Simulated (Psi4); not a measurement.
**doublet [CO2]+: levels of theory compared**

We compute a comparison of 3 runs (UB3LYP/6-31G*, U-r2SCAN/cc-pVTZ, UDSD-PBEP86/cc-pVTZ) of doublet [CO2]+. Input form: a Python script.

The results are computed with Psi4 1.11.

## (1) The molecule

The species is [CO2]+ (3 atoms), meant as a doublet with charge +1. As SMILES of the parent species, `O=C=O`. The coordinates come from a PBE0-D4/def2-TZVP relaxation. That shape belongs to the parent species and isn't relaxed for this state.

Bond lengths: O1–C2 1.157 Å, C2–O3 1.157 Å. Angles: O1–C2–O3 180.0°.

## (2) Energy and gradient at UB3LYP/6-31G(d) (spherical functions) (run 1)

run.py

```python
import psi4

psi4.set_memory(2200000000)
psi4.set_num_threads(1)
psi4.set_output_file('psi4.out', False)

geom = psi4.geometry("""
1 2
O      0.70226002    -2.06339196     0.16673054
C      0.00022677     0.00009449     0.00013228
O     -0.70250569     2.06329747    -0.16684392
units au
symmetry c1
no_reorient
no_com
""")

options = {'basis': '6-31G*', 'reference': 'uks', 'puream': True, 'e_convergence': 1e-09, 'd_convergence': 1e-08, 'scf_type': 'pk', 'dft_radial_points': 99, 'dft_spherical_points': 590, 'maxiter': 100}
psi4.set_options(options)

e_tot = psi4.gradient("b3lyp")
print('gradient / Eh bohr^-1')
print(e_tot.np.round(6))
```

On the command line:

```
python run.py
```

psi4.out:

```text
[...]
  Running in c1 symmetry.
[...]
  Nuclear repulsion =   58.554711799711960
[...]
  Multiplicity = 2
[...]
  Nalpha       = 11
  Nbeta        = 10
[...]
    Number of basis functions: 42
[...]
   @UKS iter   1:  -188.03288056985650    1.87214e-01   7.40547e-03 DIIS/ADIIS
[...]
   @UKS iter  11:  -188.07467693057319   -1.10845e-12   1.88677e-09 DIIS
[...]
   @S^2 Observed:                7.766636754E-01
[...]
  @UKS Final Energy:  -188.07467693057319
   => Energetics <=
    Nuclear Repulsion Energy =             58.5547117997119599
    One-Electron Energy =                -364.5381974621850532
    Two-Electron Energy =                 135.8115133715870968
    DFT Exchange-Correlation Energy =     -17.9027046396872258
    Empirical Dispersion Energy =           0.0000000000000000
    VV10 Nonlocal Energy =                  0.0000000000000000
    Total Energy =                       -188.0746769305731902
[...]
  -Total Gradient:
     Atom            X                  Y                   Z
    ------   -----------------  -----------------  -----------------
       1       -0.016954965858     0.049789534067    -0.004027741012
       2        0.000008392687     0.000011339222     0.000005255952
       3        0.016946588640    -0.049800867423     0.004022493384
[...]
```

Standard output:

```text
gradient / Eh bohr^-1
[[-1.6955e-02  4.9790e-02 -4.0280e-03]
 [ 8.0000e-06  1.1000e-05  5.0000e-06]
 [ 1.6947e-02 -4.9801e-02  4.0220e-03]]
```

It took 17 s on 1 thread of Intel Xeon at 2.50GHz (Skylake/Cascade Lake), shared host; peak memory 0.4 GiB.

## (3) Energy and forces at U-r2SCAN/cc-pVTZ (run 2)

co2.xyz

```xyz
3
CO2
O      0.371620    -1.091900     0.088230
C      0.000120     0.000050     0.000070
O     -0.371750     1.091850    -0.088290
```

co2.py

```python
import psi4

psi4.set_memory(2200000000)
psi4.set_num_threads(1)
psi4.core.set_output_file('output.dat', False)

with open('co2.xyz') as f:
    atoms = ''.join(f.readlines()[2:])
geom = psi4.geometry('1 2\n' + atoms + 'symmetry c1\nno_reorient\nno_com')

psi4.set_options({
    'basis': 'cc-pVTZ',
    'reference': 'uks',
    'puream': True,
    'e_convergence': 1e-09,
    'd_convergence': 1e-08,
    'scf_type': 'pk',
    'dft_radial_points': 99,
    'dft_spherical_points': 590,
    'maxiter': 100,
})

e, wfn = psi4.gradient("r2scan", return_wfn=True)
psi4.oeprop(wfn, "MAYER_INDICES", "DIPOLE", "LOWDIN_CHARGES")
print('gradient / Eh bohr^-1')
print(e.np.round(6))
print(f'energy = {wfn.energy():.10f} Eh')
```

On the command line:

```
python co2.py
```

output.dat:

```text
[...]
  Running in c1 symmetry.
[...]
  Nuclear repulsion =   58.554711849314685
[...]
  Multiplicity = 2
[...]
  Nalpha       = 11
  Nbeta        = 10
[...]
    Number of basis functions: 90
[...]
   @UKS iter   1:  -188.03672926223868    1.51756e-01   3.50656e-03 ADIIS/DIIS
[...]
   @UKS iter  12:  -188.06962974637312   -5.96856e-13   2.89893e-09 DIIS
[...]
   @S^2 Observed:                7.801935849E-01
[...]
  @UKS Final Energy:  -188.06962974637312
   => Energetics <=
    Nuclear Repulsion Energy =             58.5547118493146854
    One-Electron Energy =                -364.8530385114358978
    Two-Electron Energy =                 140.3183748709070358
    DFT Exchange-Correlation Energy =     -22.0896779551589582
    Empirical Dispersion Energy =           0.0000000000000000
    VV10 Nonlocal Energy =                  0.0000000000000000
    Total Energy =                       -188.0696297463731241
[...]
  -Total Gradient:
     Atom            X                  Y                   Z
    ------   -----------------  -----------------  -----------------
       1       -0.011396129683     0.033449364221    -0.002708681669
       2        0.000014584032     0.000013279300     0.000008551129
       3        0.011381399639    -0.033462707743     0.002700051159
[...]
```

Standard output:

```text
gradient / Eh bohr^-1
[[-1.1396e-02  3.3449e-02 -2.7090e-03]
 [ 1.5000e-05  1.3000e-05  9.0000e-06]
 [ 1.1381e-02 -3.3463e-02  2.7000e-03]]
energy = -188.0696297464 Eh
```

It took 73 s on 1 thread of Intel Xeon at 2.50GHz (Skylake/Cascade Lake), shared host; peak memory 1.3 GiB.

## (4) A single-point energy at UDSD-PBEP86/cc-pVTZ (density fitting for correlation) (run 3)

co2.py

```python
import psi4

psi4.set_memory('2200 MB')
psi4.set_num_threads(1)
psi4.set_output_file('output.dat', False)

molecule = psi4.geometry("""
1 2
O      0.371620    -1.091900     0.088230
C      0.000120     0.000050     0.000070
O     -0.371750     1.091850    -0.088290
symmetry c1
""")

psi4.set_options({
    'basis': 'cc-pVTZ',
    'reference': 'uks',
    'puream': True,
    'e_convergence': 1e-09,
    'd_convergence': 1e-08,
    'scf_type': 'pk',
    'dft_radial_points': 99,
    'dft_spherical_points': 590,
    'num_frozen_docc': 3,
    'maxiter': 100,
})

e_tot, wfn = psi4.energy("DSD-PBEP86", return_wfn=True)
print(f'total energy {e_tot:.8f} hartree = {e_tot * 27.211386:.5f} eV')
```

On the command line:

```
python co2.py
```

output.dat:

```text
[...]
  Running in c1 symmetry.
[...]
  Nuclear repulsion =   58.554711849314685
[...]
  Multiplicity = 2
[...]
  Nalpha       = 11
  Nbeta        = 10
[...]
    Number of basis functions: 90
[...]
   @UKS iter   1:  -187.50814153170572   -1.34431e-01   3.91860e-03 ADIIS/DIIS
[...]
   @UKS iter  12:  -187.58360749169296   -1.33582e-11   6.88014e-09 DIIS
[...]
   @S^2 Observed:                8.732560249E-01
[...]
  @UKS Final Energy:  -187.58360749169296
   => Energetics <=
    Nuclear Repulsion Energy =             58.5547118493146854
    One-Electron Energy =                -364.5553785042113191
    Two-Electron Energy =                 124.7144503085417568
    DFT Exchange-Correlation Energy =      -6.2973911453380786
    Empirical Dispersion Energy =           0.0000000000000000
    VV10 Nonlocal Energy =                  0.0000000000000000
    Total Energy =                       -187.5836074916929590
[...]
 Multipole Moments:
 ------------------------------------------------------------------------------------
     Multipole            Electronic (a.u.)      Nuclear  (a.u.)        Total (a.u.)
 ------------------------------------------------------------------------------------
 L = 1.  Multiply by 2.5417464519 to convert [e a0] to [Debye]
 Dipole X            :          0.0002583           -0.0000006            0.0002578
 Dipole Y            :          0.0000732           -0.0000002            0.0000730
 Dipole Z            :         -0.0000000           -0.0000000           -0.0000000
 Magnitude           :                                                    0.0002679
[...]
```

The script printed:

```text
total energy -187.86386671 hartree = -5112.03619 eV
```

Run time: 24 s. Hardware: 1 thread of Intel Xeon at 2.50GHz (Skylake/Cascade Lake), shared host; peak memory 0.74 GiB.

## (5) The series

| run | level | properties | task | energy (Eh) | HOMO energy (eV) | LUMO energy (eV) | ⟨S²⟩ | wall time |
| --- | --- | --- | --- | --- | --- | --- | --- | --- |
| 1 | UB3LYP/6-31G* (spherical functions) | – | gradient | -188.074677 | -20.17 | -17.24 | 0.777 | 17 s |
| 2 | U-r2SCAN/cc-pVTZ | (mayer, dipole, lowdin) | gradient | -188.069630 | -19.15 | -17.79 | 0.780 | 73 s |
| 3 | UDSD-PBEP86/cc-pVTZ (density fitting for correlation) | – | energy | -187.863867 | -23.22 | -12.96 | 0.873 | 24 s |

## (6) Summary of results

| quantity | value |
| --- | --- |
| run 3: total energy | -187.86387 Eh |
| run 3: HOMO energy (SCF part's orbitals) (highest over α and β) | -23.22 eV |
| run 3: LUMO energy (SCF part's orbitals) (lowest over α and β) | -12.96 eV |
| run 3: ⟨S²⟩ | 0.873 |

Totals of different functionals can't be ranked against each other. Spin contamination of the reference: run 3 ⟨S²⟩ = 0.87. All runs together took 1.9 min, the longest 73 s.
